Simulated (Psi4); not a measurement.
# C3H4O2 (methylglyoxal) at SVWN5/6-31G(d) (spherical functions)

Aim: the vertical singlet–triplet gap of C3H4O2 (methylglyoxal) at SVWN5/6-31G* (spherical functions), from 2 runs. 

Program for the calculation: Psi4 1.11.

1 further run of the same task is left out (it didn't finish). Runs told in other sessions of the task aren't counted.

## 1. The structure to begin with

C3H4O2: 9 atoms, total charge 0, spin state singlet. SMILES: `CC(=O)C=O`. Geometry: relaxed at PBE0-D4/def2-TZVP. This is one conformer, not always the lowest.

Bond lengths: C1–C2 1.491 Å, C2–O3 1.205 Å, C2–C4 1.530 Å, C4–O5 1.197 Å, C1–H6 1.093 Å, C1–H7 1.088 Å, C1–H8 1.093 Å, C4–H9 1.109 Å. Some angles: C1–C2–O3 125.3°, C1–C2–C4 117.2°, O3–C2–C4 117.5°, C2–C4–O5 123.3°, C2–C1–H6 109.8°, C2–C1–H7 110.1°, C2–C1–H8 109.7°, C2–C4–H9 113.2°, O5–C4–H9 123.5°, H6–C1–H7 110.6°.

## 2. A single-point energy at SVWN5/6-31G(d) (spherical functions)

Contents of input.inp:

```
memory 2.2 GB

molecule {
  0 1
  C     -0.026940    -0.969690    -0.648570
  C      0.468890    -0.038440     0.405630
  O      1.407850    -0.244660     1.131550
  C     -0.277070     1.286110     0.575670
  O     -1.223590     1.597530    -0.088290
  H     -1.078370    -1.207630    -0.467720
  H      0.574650    -1.875840    -0.660340
  H      0.007560    -0.474410    -1.622670
  H      0.147010     1.927040     1.374730
  units angstrom
  symmetry c1
  no_reorient
  no_com
}

set globals {
  basis                6-31G*
  puream               true
  e_convergence        1e-09
  d_convergence        1e-08
  scf_type             pk
  dft_radial_points    99
  dft_spherical_points 590
}

e, wfn = energy('scf', dft_functional={"name": "SVWN5", "x_functionals": {"LDA_X": {}}, "c_functionals": {"LDA_C_VWN": {}}}, return_wfn=True)
print_variables()
```

Started as:

```console
$ psi4 -n 1 input.inp input.out
```

input.out:

```text
[...]
  Running in c1 symmetry.
[...]
  Nuclear repulsion =  160.594026032658036
[...]
  Multiplicity = 1
[...]
  Nalpha       = 19
  Nbeta        = 19
[...]
    Number of basis functions: 78
[...]
   @RKS iter   1:  -264.64914048262847   -1.19956e-01   1.08217e-02 ADIIS/DIIS
[...]
   @RKS iter  13:  -264.98263673635000   -3.41061e-13   2.81019e-09 DIIS
[...]
    Orbital Energies [Eh]
    ---------------------
    Doubly Occupied:
       1A    -18.645626     2A    -18.633070     3A     -9.880753
       4A     -9.877218     5A     -9.785727     6A     -0.989653
       7A     -0.973138     8A     -0.694314     9A     -0.606312
      10A     -0.493788    11A     -0.440927    12A     -0.428304
      13A     -0.419126    14A     -0.386248    15A     -0.374119
      16A     -0.363848    17A     -0.341380    18A     -0.266855
      19A     -0.206756
[...]
  @RKS Final Energy:  -264.98263673635000
   => Energetics <=
    Nuclear Repulsion Energy =            160.5940260326580358
    One-Electron Energy =                -681.1939053562389290
    Two-Electron Energy =                 288.3286401781867880
    DFT Exchange-Correlation Energy =     -32.7113975909558548
    Empirical Dispersion Energy =           0.0000000000000000
    VV10 Nonlocal Energy =                  0.0000000000000000
    Total Energy =                       -264.9826367363500026
[...]
 Multipole Moments:
 ------------------------------------------------------------------------------------
     Multipole            Electronic (a.u.)      Nuclear  (a.u.)        Total (a.u.)
 ------------------------------------------------------------------------------------
 L = 1.  Multiply by 2.5417464519 to convert [e a0] to [Debye]
 Dipole X            :         -4.1183201            3.9952779           -0.1230422
 Dipole Y            :        -20.7919778           20.5224257           -0.2695521
 Dipole Z            :        -17.2344147           16.9441537           -0.2902610
 Magnitude           :                                                    0.4147881
[...]
```

It took 9.3 s on 1 thread of AMD EPYC 9R45 (Zen 5), shared host; peak memory 0.55 GiB.

## 3. The triplet: energy and gradient at USVWN5/6-31G(d) (spherical functions)

Contents of c3h4o2.dat:

```
memory 2.2 GB

molecule system {
  0 3
  C
  C 1 r2
  O 2 r3 1 a3
  C 2 r4 3 a4 1 d4
  O 4 r5 2 a5 3 d5
  H 1 r6 2 a6 3 d6
  H 1 r7 6 a7 2 d7
  H 1 r8 7 a8 6 d8
  H 4 r9 5 a9 2 d9

  r2 = 1.491446
  r3 = 1.20463
  a3 = 125.32286
  r4 = 1.529641
  a4 = 117.4754
  d4 = -179.94701
  r5 = 1.197383
  a5 = 123.30322
  d5 = -179.95449
  r6 = 1.093082
  a6 = 109.80094
  d6 = 122.89595
  r7 = 1.08773
  a7 = 110.63692
  d7 = 121.75011
  r8 = 1.093327
  a8 = 110.50493
  d8 = -117.13839
  r9 = 1.108662
  a9 = 123.48205
  d9 = -179.99386
  units angstrom
  symmetry c1
  no_reorient
  no_com
}

set globals {
  basis 6-31G*
  reference uks
  puream true
  e_convergence 1e-09
  d_convergence 1e-08
  scf_type pk
  dft_radial_points 99
  dft_spherical_points 590
  maxiter 100
}

e_tot, wfn = gradient("scf", dft_functional={"name": "SVWN5", "x_functionals": {"LDA_X": {}}, "c_functionals": {"LDA_C_VWN": {}}}, return_wfn=True)
print_variables()
```

Started as:

```console
$ psi4 -n 1 c3h4o2.dat c3h4o2.out
```

c3h4o2.out:

```text
[...]
  Running in c1 symmetry.
[...]
  Nuclear repulsion =  160.594018218054231
[...]
  Multiplicity = 3
[...]
  Nalpha       = 20
  Nbeta        = 18
[...]
    Number of basis functions: 78
[...]
   @UKS iter   1:  -264.60945249154406   -8.02691e-02   1.00531e-02 ADIIS/DIIS
[...]
   @UKS iter  14:  -264.91600017933496   -7.38964e-13   4.99298e-09 DIIS
[...]
   @S^2 Observed:                2.002236498E+00
[...]
    Orbital Energies [Eh]
    ---------------------
    Alpha Occupied:
       1A    -18.657748     2A    -18.652991     3A     -9.873144
       4A     -9.859061     5A     -9.798714     6A     -1.002784
       7A     -0.989989     8A     -0.701580     9A     -0.613706
      10A     -0.501736    11A     -0.454867    12A     -0.433583
      13A     -0.429942    14A     -0.400506    15A     -0.375754
      16A     -0.372370    17A     -0.348921    18A     -0.299421
      19A     -0.238079    20A     -0.139830
    Alpha Virtual:
      21A     -0.015135    22A      0.077910    23A      0.088471
      24A      0.117110    25A      0.128011    26A      0.173231
[...]
  @UKS Final Energy:  -264.91600017933496
   => Energetics <=
    Nuclear Repulsion Energy =            160.5940182180542308
    One-Electron Energy =                -681.0783375242993998
    Two-Electron Energy =                 288.2690141224062472
    DFT Exchange-Correlation Energy =     -32.7006949954960007
    Empirical Dispersion Energy =           0.0000000000000000
    VV10 Nonlocal Energy =                  0.0000000000000000
    Total Energy =                       -264.9160001793349579
  UHF NO Occupations:
  HONO-2 :   18  A 1.9996261
  HONO-1 :   19  A 1.0000000
[...]
 Multipole Moments:
 ------------------------------------------------------------------------------------
     Multipole            Electronic (a.u.)      Nuclear  (a.u.)        Total (a.u.)
 ------------------------------------------------------------------------------------
 L = 1.  Multiply by 2.5417464519 to convert [e a0] to [Debye]
 Dipole X            :         -0.0028346            0.0050797            0.0022452
 Dipole Y            :          0.7293714           -0.8358429           -0.1064715
 Dipole Z            :          3.1462660           -3.5189654           -0.3726993
 Magnitude           :                                                    0.3876158
[...]
  -Total Gradient:
     Atom            X                  Y                   Z
    ------   -----------------  -----------------  -----------------
       1       -0.000281474052    -0.007372995728    -0.005806611663
       2        0.000133828010    -0.054170350003     0.005874477650
       3       -0.000033560854     0.047697044752    -0.025088106970
       4       -0.000005574635     0.067608254771    -0.018347658434
       5        0.000035906545    -0.056760144496     0.036262245389
       6        0.007732312700    -0.003599185852     0.002541728031
       7        0.000170497418     0.008095432832     0.002575052241
       8       -0.007759312581    -0.003272780389     0.002673848763
       9        0.000007563324     0.001763971687    -0.000693694654
[...]
```

Wall time 19 s (1 thread of AMD EPYC 9R45 (Zen 5), shared host); peak memory 0.56 GiB.

## 4. Outcome

Level: SVWN5/6-31G* (spherical functions).

| quantity | value |
| --- | --- |
| singlet: total energy | -264.98264 Eh |
| singlet: dipole moment | 1.05 D |
| singlet: HOMO energy | -5.63 eV |
| singlet: LUMO energy | -3.69 eV |
| singlet: HOMO–LUMO gap | 1.94 eV |
| triplet: total energy | -264.91600 Eh |
| triplet: dipole moment | 0.99 D |
| triplet: HOMO energy (highest over α and β) | -3.80 eV |
| triplet: ⟨S²⟩ | 2.002 |
| triplet: largest force on an atom | 3.602 eV/Å |
| vertical energy of the triplet above the singlet | 1.813 eV |

At this shape the triplet lies 1.81 eV (42 kcal/mol) above the singlet.
